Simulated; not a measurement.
Input file:

```yaml
crystal:
  periodic: [false, false, false]
  atoms:
    - {symbol: B, position_ang: [0.000000, 0.000000, 0.822294]}
    - {symbol: Be, position_ang: [0.000000, 0.000000, -1.050867]}
    - {symbol: H, position_ang: [0.000000, 1.003181, 1.484150]}
    - {symbol: H, position_ang: [0.000000, -1.003180, 1.484150]}
    - {symbol: H, position_ang: [0.000000, 0.000000, -2.392096]}
basis:
  gaussian: {orbitals: def2-mTZVP}
magnetization: {spin_polarized: false}
correlation: {method: ccsd, electrons: all, diis_vectors: 1}
output: {forces: true}
```

```sh
$ dft run in.yaml --threads 1 --pin off --events-out ev --progress --plain --max-ram 2393MiB
```

Problem. Roughly how long does this take on 1 thread of Arm Neoverse V1, shared host, and how much host memory?

Solution. 0.75 s wall and 0.16 GiB.

```
430 factors; integrals over basis functions are off by at most 9.3e-4 eV
mean field evaluation 1: about -1114.9353 eV, gradient 1.2e1 eV
mean field evaluation 2: about -1114.9344 eV, gradient 1.2e1 eV
mean field evaluation 4: about -1115.7223 eV, gradient 3.2e-1 eV
mean field evaluation 8: about -1115.7226 eV, gradient 6.8e-5 eV
mean field evaluation 16: about -1115.7226 eV, gradient 1.7e-6 eV
mean field -1115.72264836 eV, -41.0020510631 hartree, gradient 1.7e-6 eV, S^2 0.000000; 0 other end points of the search recorded, 0 dependent functions left out
reference -1115.72264836 eV, -41.0020510631 hartree; 6, 6 occupied and 33, 33 virtual orbitals, 430 factors
second order -3.35082369 eV of doubles, -0.00000000 eV of singles
cycle   1  -3.89906681 eV  change   -5.5e-1 eV  update   5.5e-2
cycle   2  -4.11510809 eV  change   -2.2e-1 eV  update   2.1e-2
cycle   3  -4.12338348 eV  change   -8.3e-3 eV  update   5.1e-3
cycle   4  -4.12313789 eV  change    2.5e-4 eV  update   2.1e-3
cycle   5  -4.12169232 eV  change    1.4e-3 eV  update   6.6e-4
cycle   6  -4.12109892 eV  change    5.9e-4 eV  update   2.6e-4
cycle   7  -4.12087193 eV  change    2.3e-4 eV  update   1.2e-4
cycle   8  -4.12082259 eV  change    4.9e-5 eV  update   6.0e-5
cycle   9  -4.12080212 eV  change    2.0e-5 eV  update   3.3e-5
cycle  10  -4.12079487 eV  change    7.2e-6 eV  update   1.9e-5
cycle  11  -4.12079176 eV  change    3.1e-6 eV  update   1.1e-5
cycle  12  -4.12079165 eV  change    1.1e-7 eV  update   6.3e-6
cycle  13  -4.12079169 eV  change   -4.7e-8 eV  update   3.6e-6
the calculation of the forces begins
Total energy: -1119.84344005 eV, -41.1534873647 hartree
Atom 0 at     0.000000     0.000000     0.822294 Å, force     0.000000     0.000000     0.249069 eV/Å
Atom 1 at     0.000000     0.000000    -1.050867 Å, force     0.000000    -0.000000     0.161189 eV/Å
Atom 2 at     0.000000     1.003181     1.484150 Å, force     0.000000    -0.093927    -0.077303 eV/Å
Atom 3 at     0.000000    -1.003180     1.484150 Å, force     0.000000     0.093927    -0.077303 eV/Å
Atom 4 at     0.000000     0.000000    -2.392096 Å, force     0.000000    -0.000000    -0.255652 eV/Å
Dipole moment:    -0.000000     0.000000     0.034171 e Å
```

Forces (eV/Å):
```
B    0.000  0.000  0.249
Be   0.000  0.000  0.161
H    0.000 -0.094 -0.077
H    0.000  0.094 -0.077
H    0.000  0.000 -0.256
```
